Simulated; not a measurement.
Input file:

```yaml
crystal:
  periodic: [false, false, false]
  atoms:
    - {symbol: Ga, position_ang: [0.000000, 0.000000, 3.153909]}
    - {symbol: O, position_ang: [0.000000, 0.000000, -0.355831]}
    - {symbol: O, position_ang: [0.000000, 0.000000, -2.798079]}
basis:
  gaussian: {orbitals: cc-pVDZ}
magnetization: {spin_polarized: false, initial_magnetization: 1}
hamiltonian: {xc: {name: r2SCAN}}
correlation: {method: ccsd_t, electrons: valence}
scf: {lower_state_search: light}
```

```sh
$ dft run in.yaml --threads 1 --pin off --events-out ev --progress --plain --max-ram 2393MiB
```

(1) One thing in this input was set wrong on purpose, beside settings that are merely unusual. What is the gravest fault, and what does the program do?

Answers

(1) Coordinates in the wrong unit (values in bohr typed as Å, so distances are 1.89 times too long). How the run ends: converged.
```
583 factors; integrals over basis functions are off by at most 6.5e-4 eV
mean field evaluation 1: about -56429.2246 eV, gradient 6.8e1 eV
mean field evaluation 2: about -56429.2201 eV, gradient 6.8e1 eV
mean field evaluation 4: about -56454.7536 eV, gradient 2.8e1 eV
mean field evaluation 8: about -56454.7534 eV, gradient 2.8e1 eV
mean field evaluation 16: about -56457.7933 eV, gradient 1.1e-1 eV
mean field evaluation 32: about -56456.1914 eV, gradient 2.0e-1 eV
mean field evaluation 64: about -56457.7763 eV, gradient 1.7e0 eV
mean field evaluation 96: about -56455.7798 eV, gradient 4.1e-1 eV
mean field evaluation 128: about -56456.9851 eV, gradient 1.1e1 eV
mean field evaluation 160: about -56457.6229 eV, gradient 5.6e-4 eV
mean field -56457.79379853 eV, -2074.7856536289 hartree, gradient 1.6e-6 eV, S^2 0.750000; 7 other end points of the search recorded, 0 dependent functions left out
...
unrestricted determinant -56402.11541823 eV, -2072.7395108931 hartree, S^2 2.7450
11 core orbitals not correlated: weight in the atoms' cores, before any rotation towards them, 1.000 or more for the frozen orbitals, at most 0.000 for the correlated occupied ones
reference -56393.78532182 eV, -2072.4333854963 hartree; 13, 12 occupied and 31, 32 virtual orbitals, 583 factors
second order -15.66719522 eV of doubles, -2.07635571 eV of singles
...
cycle  58  -15.94288881 eV  change    1.2e-5 eV  update   2.7e-5
cycle  59  -15.94290070 eV  change   -1.2e-5 eV  update   2.7e-5
cycle  60  -15.94290610 eV  change   -5.4e-6 eV  update   2.7e-5
cycle  61  -15.94285144 eV  change    5.5e-5 eV  update   2.7e-5
cycle  62  -15.94285973 eV  change   -8.3e-6 eV  update   2.4e-5
cycle  63  -15.94283180 eV  change    2.8e-5 eV  update   1.9e-5
cycle  64  -15.94283128 eV  change    5.2e-7 eV  update   1.6e-5
cycle  65  -15.94290221 eV  change   -7.1e-5 eV  update   1.3e-5
cycle  66  -15.94295597 eV  change   -5.4e-5 eV  update   9.1e-6
cycle  67  -15.94296565 eV  change   -9.7e-6 eV  update   5.3e-6
perturbative correction -1.75401372 eV, -0.0644588155 hartree
WARN: the results are in doubt because among natural orbitals full CI differs from the method by +1.778 eV
Total energy: -56411.48230120 eV, -2073.0837374929 hartree
In doubt: among natural orbitals full CI differs from the method by +1.778 eV
```

The CCSD(T)/cc-pVDZ run behind this (3 atoms in its input) took 54 s (wall time) on one thread of Arm Neoverse V2. The host was shared with other jobs. The program was a development build.
